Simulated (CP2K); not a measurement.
# PM6 run of MgH (SMILES [MgH])

Aim: the vertical ionisation energy of MgH at PM6, from 2 runs. 

Program for the calculation: CP2K 2026.2.

2 further runs of the same task are left out: 2 set aside as unsound or not needed.

## 1. The molecule

MgH: 2 atoms, total charge 0, spin state doublet. SMILES: `[MgH]`. The shape is that of a PBE0-D4/def2-TZVP optimisation.

Bond lengths: Mg1–H2 1.744 Å.

## 2. The energy at PM6

File molecule.pdb:

```
HETATM    1 Mg   MOL A   1      -0.743   0.244  -0.386  1.00  0.00          MG
HETATM    2 H    MOL A   1       0.743  -0.244   0.386  1.00  0.00           H
END
```

File calc.inp:

```
&GLOBAL
    PROJECT calc
    RUN_TYPE ENERGY
    PRINT_LEVEL MEDIUM
&END GLOBAL

&FORCE_EVAL
    METHOD Quickstep
    &DFT
        CHARGE 0
        MULTIPLICITY 2
        UKS T
        ! Quickstep
        &QS
            METHOD PM6
            EPS_DEFAULT 1.0E-10
            &SE
                &COULOMB
                    CUTOFF [angstrom] 50
                    RC_RANGE [angstrom] 0
                &END COULOMB
                &EXCHANGE
                    CUTOFF [angstrom] 50
                    RC_RANGE [angstrom] 0
                &END EXCHANGE
            &END SE
        &END QS
        &POISSON
            PERIODIC NONE
            POISSON_SOLVER ANALYTIC
        &END POISSON
        &SCF
            SCF_GUESS ATOMIC
            EPS_SCF 1.0E-07
            MAX_SCF 80
            ADDED_MOS 4
            &DIAGONALIZATION
                ALGORITHM STANDARD
            &END DIAGONALIZATION
            &MIXING
                METHOD DIRECT_P_MIXING
                ALPHA 0.4
            &END MIXING
        &END SCF
        ! extra output
        &PRINT
            &MOMENTS
                PERIODIC F
                REFERENCE COM
                MAX_MOMENT 1
            &END MOMENTS
            &MO ON
                ENERGIES T
                OCCUPATION_NUMBERS T
                NDIGITS 6
                &EACH
                    QS_SCF 0
                &END EACH
                ADD_LAST NUMERIC
            &END MO
            &HIRSHFELD OFF
            &END HIRSHFELD
        &END PRINT
    &END DFT
    &SUBSYS
        ! vacuum box
        &CELL
            ABC [angstrom] 9.5 8.5 8.8
            PERIODIC NONE
        &END CELL
        &TOPOLOGY
            COORD_FILE_NAME molecule.pdb
            COORD_FILE_FORMAT PDB
            CONN_FILE_FORMAT OFF
            &CENTER_COORDINATES
            &END CENTER_COORDINATES
        &END TOPOLOGY
    &END SUBSYS
&END FORCE_EVAL
```

The run is started by

```
$ OMP_NUM_THREADS=1 cp2k.psmp -i calc.inp -o calc.out
```

Standard output:

```text
CP2K| version string:                                       CP2K version 2026.2
[...]
 GLOBAL| Method name                                                        CP2K
[...]
 GLOBAL| Run type                                                         ENERGY
[...]
 *** WARNING in qs_environment.F:2210 :: More added MOs requested than     ***
 *** available. The full set of unoccupied MOs will be used. Use           ***
 *** 'ADDED_MOS -1' to always use all available MOs and to get rid of this ***
[...]
                             - Atoms:                                          2
[...]
                             - Spherical basis functions:                      5
[...]
 Number of electrons:                                                          2
[...]
     1 P_Mix/Diag. 0.40E+00    0.0     0.74899594        -0.5128772181 -5.13E-01
[...]
    19 DIIS/Diag.  0.10E-06    0.0     0.00000008        -1.2805578434 -9.53E-14
  *** SCF run converged in    19 steps ***
  Core-core repulsion energy [eV]:                             14.36701368897655
  Core Hamiltonian energy [eV]:                               -41.67033877393705
  Two-electron integral energy [eV]:                          -15.08485188271059
  Electronic energy [eV]:                                     -49.21276471529235
  Total energy [eV]:                                          -34.84575102631580
  Atomic reference energy [eV]:                                37.05718190820075
  Heat of formation [kcal/mol]:                                50.99681166911443
[...]
 SE_DIPOLE| Moment [Debye]         -1.55985535       0.51225398      -0.81036900
 SE_DIPOLE| Derivative [a.u.]       0.00000000       0.00000000       0.00000000
 ENERGY| Total FORCE_EVAL ( QS ) energy [hartree]             -1.280557843364518
[...]
```

Wall time 0.24 s (1 thread of Arm Neoverse V2, shared host).

## 3. The singlet cation at the same level

molecule.pdb is that of step 2.

File mol.inp:

```
&GLOBAL
  PROJECT mol
  RUN_TYPE ENERGY
  PRINT_LEVEL MEDIUM
&END GLOBAL
&FORCE_EVAL
  METHOD QS
  &DFT
    CHARGE 1
    MULTIPLICITY 1
    # Quickstep
    &QS
      METHOD PM6
      EPS_DEFAULT 1.0E-10
      &SE
        &COULOMB
          CUTOFF [angstrom] 50
          RC_RANGE [angstrom] 0
        &END COULOMB
        &EXCHANGE
          CUTOFF [angstrom] 50
          RC_RANGE [angstrom] 0
        &END EXCHANGE
      &END SE
    &END QS
    # isolated system
    &POISSON
      PERIODIC NONE
      POISSON_SOLVER ANALYTIC
    &END POISSON
    &SCF
      SCF_GUESS ATOMIC
      EPS_SCF 1.0E-07
      MAX_SCF 80
      ADDED_MOS 4
      &DIAGONALIZATION
        ALGORITHM STANDARD
      &END DIAGONALIZATION
      &MIXING
        METHOD DIRECT_P_MIXING
        ALPHA 0.4
      &END MIXING
    &END SCF
    &PRINT
      &MOMENTS
        PERIODIC F
        REFERENCE COM
        MAX_MOMENT 1
      &END MOMENTS
      &MO ON
        ENERGIES T
        OCCUPATION_NUMBERS T
        NDIGITS 6
        &EACH
          QS_SCF 0
        &END EACH
        ADD_LAST NUMERIC
      &END MO
      &HIRSHFELD OFF
      &END HIRSHFELD
    &END PRINT
  &END DFT
  &SUBSYS
    &CELL
      ABC [angstrom] 9.5 8.5 8.8
      PERIODIC NONE
    &END CELL
    &TOPOLOGY
      COORD_FILE_NAME molecule.pdb
      COORD_FILE_FORMAT PDB
      CONN_FILE_FORMAT OFF
      &CENTER_COORDINATES
      &END CENTER_COORDINATES
    &END TOPOLOGY
  &END SUBSYS
&END FORCE_EVAL
```

The run is started by

```
$ OMP_NUM_THREADS=1 cp2k.psmp mol.inp > mol.out
```

Standard output:

```text
CP2K| version string:                                       CP2K version 2026.2
[...]
 GLOBAL| Method name                                                        CP2K
[...]
 GLOBAL| Run type                                                         ENERGY
[...]
                             - Atoms:                                          2
[...]
                             - Spherical basis functions:                      5
[...]
 Number of electrons:                                                          2
[...]
     1 P_Mix/Diag. 0.40E+00    0.0     0.96700154        -0.4116858313 -4.12E-01
[...]
    13 DIIS/Diag.  0.30E-09    0.0     8.0135E-10        -1.0419800809 -1.82E-14
  *** SCF run converged in    13 steps ***
  Core-core repulsion energy [eV]:                             14.36701368897655
  Core Hamiltonian energy [eV]:                               -32.34002322543539
  Two-electron integral energy [eV]:                          -20.76142083145013
  Electronic energy [eV]:                                     -42.72073364116046
  Total energy [eV]:                                          -28.35371995218391
  Atomic reference energy [eV]:                                37.05718190820075
  Heat of formation [kcal/mol]:                               200.70661664178746
[...]
 SE_DIPOLE| Moment [Debye]          0.94706964      -0.31101614       0.49201734
 SE_DIPOLE| Derivative [a.u.]       0.00000000       0.00000000       0.00000000
 ENERGY| Total FORCE_EVAL ( QS ) energy [hartree]             -1.041980080897370
[...]
```

Run time: 0.22 s. Hardware: 1 thread of Arm Neoverse V2, shared host.

## 4. Summary of results

At PM6:

| quantity | value |
| --- | --- |
| doublet MgH: total energy | -1.28056 Eh |
| doublet MgH: dipole moment | 1.83 D |
| doublet MgH: HOMO energy (highest over α and β) | -6.66 eV |
| doublet MgH: LUMO energy (lowest over α and β) | -1.57 eV |
| doublet MgH: heat of formation | 51.0 kcal/mol |
| singlet cation: total energy | -1.04198 Eh |
| singlet cation: HOMO energy | -17.16 eV |
| singlet cation: LUMO energy | -6.32 eV |
| singlet cation: HOMO–LUMO gap | 10.84 eV |
| singlet cation: heat of formation | 200.7 kcal/mol |
| vertical ionisation energy (to the singlet cation) | 6.492 eV |

In words: The vertical ionisation energy comes to 6.49 eV (626 kJ/mol). 
